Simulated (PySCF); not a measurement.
A basis-limit estimate, worked out

An elementary step of CH₄FNOS, singlet (CH₃NOS ([NH2][C]([OH])[S]) + HF → CH₃NOS ([NH2][C]([O])[SH]) + HF; H–O, H–F broken or loosened, H–F, S–H formed or tightened). “Start” and “end” are the PBE0-D4/def2-TZVP structures reached by relaxing down either side of its saddle point, with the molecules still in contact.

PySCF 2.14 with density fitting (its default auxiliary sets; JK sets also for MP2 and CCSD(T)); basis: def2-TZVPP and def2-QZVPP; cores frozen in the correlated methods.

Energies in eV:

| quantity | end | start |
| --- | --- | --- |
| Hartree–Fock, triple zeta (X = 3) | -18140.08733 | -18139.98268 |
| Hartree–Fock, quadruple zeta (X = 4) | -18140.72104 | -18140.61073 |
| MP2 correlation, X = 3 | -28.57459 | -28.66042 |
| MP2 correlation, X = 4 | -30.98059 | -31.08694 |
| CCSD(T) correlation, X = 3 | -30.43576 | -30.49704 |

**Question.** Work out the step energy at the basis limit: extrapolate Hartree–Fock as E(X) = E∞ + A exp(−7.88 √X) and the MP2 correlation as E(X) = E∞ + B X^−2.97 (the exponents that Neese and Valeev fitted for def2-TZVPP and QZVPP), then add CCSD(T) − MP2 in triple zeta.

**Answer.** Each step is linear, so take the differences first (end − start): Hartree–Fock -0.10465 (X = 3) and -0.11031 (X = 4); MP2 correlation 0.08583 and 0.10635; CCSD(T) correlation 0.06128.
Two points give E∞ = E(4) + w [E(4) − E(3)], with w = 1/(exp(7.88 (2 − √3)) − 1) = 0.1377 for Hartree–Fock and w = 1/((4/3)^2.97 − 1) = 0.7407 for the correlation.
Hartree–Fock: -0.11031 + 0.1377 × (-0.00566) = -0.1111 eV.
MP2 correlation: 0.10635 + 0.7407 × 0.02052 = 0.1215 eV.
CCSD(T) − MP2: 0.06128 − 0.08583 = -0.0246 eV.
Sum: -0.1111 + 0.1215 + (-0.0246) = -0.0142 eV, or -0.33 kcal/mol. Plain CCSD(T) in triple zeta gives -0.0434 eV, so the larger basis shifts the result by 0.0292 eV.

T1 diagnostic: at most 0.016.

Labels in which every atom is bracketed show which atoms are joined, not bond orders.

For scale, one of the runs: CCSD(T)/def2-TZVPP, 222 basis functions, launched by `OMP_NUM_THREADS=4 python run.py`. Hardware: 4 CPU threads of an Arm Neoverse V1, shared host. Wall time 17 min; peak host memory 4.4 GiB.
